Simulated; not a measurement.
A relaxation, step by step

C$_{2}$H$_{5}$ClO, singlet, PBE0-D4/def2-TZVP. Settings:

```yaml
hamiltonian: {xc: pbe0, dispersion: d4}
relax: {f_tol: 0.005, max_steps: 200}
```

Start, a step off a saddle point along its unstable mode:

```json
{"atom": "O1", "x (Å)": "-0.2156", "y (Å)": "-1.2928", "z (Å)": "-0.6665"}
{"atom": "C2", "x (Å)": "-0.0618", "y (Å)": "0.1731", "z (Å)": "-0.6709"}
{"atom": "H3", "x (Å)": "-1.0252", "y (Å)": "0.6639", "z (Å)": "-0.8979"}
{"atom": "H4", "x (Å)": "0.6955", "y (Å)": "0.4001", "z (Å)": "-1.4503"}
{"atom": "C5", "x (Å)": "0.4916", "y (Å)": "0.3583", "z (Å)": "0.7425"}
{"atom": "Cl6", "x (Å)": "-0.6517", "y (Å)": "1.1544", "z (Å)": "1.8839"}
{"atom": "H7", "x (Å)": "1.4679", "y (Å)": "0.9154", "z (Å)": "0.8292"}
{"atom": "H8", "x (Å)": "0.4039", "y (Å)": "-0.7464", "z (Å)": "0.6552"}
{"atom": "H9", "x (Å)": "-1.1046", "y (Å)": "-1.6261", "z (Å)": "-0.4255"}
```

| step | energy less the last (meV) | largest force component (eV/Å) |
| --- | --- | --- |
| 1 | 1615.5 | 3.256 |
| 2 | 875.6 | 1.835 |
| 3 | 505.3 | 1.276 |
| 4 | 236.0 | 0.685 |
| 5 | 166.8 | 0.916 |
| 6 | 77.4 | 0.216 |
| 7 | 32.8 | 0.512 |
| 8 | 12.6 | 0.525 |
| 9 (rejected trial) | 20.3 | 0.515 |
| 10 | 7.8 | 0.259 |
| 11 | 0.3 | 0.060 |
| 12 | 0.0 | 0.021 |
| 13 | 0.0 | 0.008 |
| 14 | 0.0 | 0.001 |

Step 3, positions (Å) and forces (eV/Å):

```tsv
atom	x	y	z	Fx	Fy	Fz
O1	-0.277	-1.285	-0.721	-1.043	-1.276	-0.590
C2	-0.068	0.086	-0.647	0.094	0.789	-0.653
H3	-1.005	0.608	-0.852	0.190	0.386	0.032
H4	0.668	0.339	-1.418	-0.056	0.134	-0.031
C5	0.510	0.357	0.716	-0.134	-0.182	0.072
Cl6	-0.685	1.080	1.829	0.123	-0.197	0.068
H7	1.409	0.978	0.761	-0.180	-0.193	-0.087
H8	0.671	-0.709	0.933	0.574	0.635	1.219
H9	-1.222	-1.454	-0.600	0.434	-0.096	-0.029
```

Step 4, positions (Å) and forces (eV/Å):

| atom | x | y | z | Fx | Fy | Fz |
| --- | --- | --- | --- | --- | --- | --- |
| O1 | -0.341 | -1.327 | -0.796 | 0.510 | 0.470 | -0.376 |
| C2 | -0.069 | 0.063 | -0.670 | -0.063 | -0.061 | -0.027 |
| H3 | -0.966 | 0.666 | -0.859 | 0.129 | -0.022 | 0.033 |
| H4 | 0.674 | 0.339 | -1.428 | -0.034 | -0.199 | 0.038 |
| C5 | 0.503 | 0.345 | 0.710 | 0.040 | -0.685 | 0.212 |
| Cl6 | -0.682 | 1.042 | 1.845 | -0.090 | -0.030 | 0.010 |
| H7 | 1.371 | 0.998 | 0.731 | -0.022 | 0.064 | -0.152 |
| H8 | 0.772 | -0.656 | 1.091 | 0.104 | 0.570 | 0.102 |
| H9 | -1.262 | -1.470 | -0.623 | -0.575 | -0.107 | 0.160 |

Step 13, positions (Å) and forces (eV/Å):

```json
{"atom": "O1", "x": "-0.649", "y": "-1.206", "z": "-0.829", "Fx": "-0.003", "Fy": "-0.008", "Fz": "-0.002"}
{"atom": "C2", "x": "0.003", "y": "0.031", "z": "-0.728", "Fx": "-0.002", "Fy": "-0.001", "Fz": "0.003"}
{"atom": "H3", "x": "-0.638", "y": "0.857", "z": "-1.066", "Fx": "0.000", "Fy": "0.003", "Fz": "-0.001"}
{"atom": "H4", "x": "0.869", "y": "-0.016", "z": "-1.395", "Fx": "0.003", "Fy": "0.001", "Fz": "-0.001"}
{"atom": "C5", "x": "0.500", "y": "0.318", "z": "0.667", "Fx": "0.000", "Fy": "0.002", "Fz": "0.001"}
{"atom": "Cl6", "x": "-0.876", "y": "0.434", "z": "1.806", "Fx": "0.000", "Fy": "-0.001", "Fz": "0.000"}
{"atom": "H7", "x": "1.034", "y": "1.267", "z": "0.713", "Fx": "0.001", "Fy": "0.001", "Fz": "0.000"}
{"atom": "H8", "x": "1.138", "y": "-0.486", "z": "1.032", "Fx": "0.001", "Fy": "-0.001", "Fz": "0.000"}
{"atom": "H9", "x": "-1.380", "y": "-1.200", "z": "-0.201", "Fx": "0.001", "Fy": "0.002", "Fz": "0.001"}
```

Last step (14):

```
atom    x (Å)    y (Å)    z (Å)
  O1  -0.6497  -1.2058  -0.8291
  C2   0.0026   0.0306  -0.7280
  H3  -0.6374   0.8567  -1.0660
  H4   0.8690  -0.0161  -1.3950
  C5   0.4999   0.3184   0.6674
 Cl6  -0.8756   0.4336   1.8064
  H7   1.0335   1.2675   0.7131
  H8   1.1380  -0.4856   1.0322
  H9  -1.3802  -1.1993  -0.2012
```

Hardware: 4 CPU threads of an Intel Xeon 6975P-C, shared host. Wall time about 14 s.
